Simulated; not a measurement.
We consider rock-salt CaTe, described by r²SCAN0 (plane waves, PAW).

Run with plane-wave cutoff 520 eV, 8×8×8 k mesh, Fermi–Dirac smearing 0.01 eV, scalar-relativistic PAW data made under PBE.

Properties against volume:

```json
[
 {"V (Å³/atom)": "30.771", "P (GPa)": "2.34", "direct gap at Γ (eV)": "4.919", "smallest gap on the k mesh (eV)": "3.077"},
 {"V (Å³/atom)": "31.298", "P (GPa)": "1.51", "direct gap at Γ (eV)": "4.943", "smallest gap on the k mesh (eV)": "3.134"},
 {"V (Å³/atom)": "32.391", "P (GPa)": "0.00", "direct gap at Γ (eV)": "4.984", "smallest gap on the k mesh (eV)": "3.241"},
 {"V (Å³/atom)": "33.201", "P (GPa)": "-0.96", "direct gap at Γ (eV)": "4.885", "smallest gap on the k mesh (eV)": "3.313"},
 {"V (Å³/atom)": "34.010", "P (GPa)": "-1.80", "direct gap at Γ (eV)": "4.747", "smallest gap on the k mesh (eV)": "3.378"}
]
```

The fundamental gap (3.24 eV at the equilibrium volume, on the SCF mesh) lies elsewhere than Γ–Γ.

Spin–orbit coupling is not included; with these elements it can move the gap by several tenths of an eV or more.
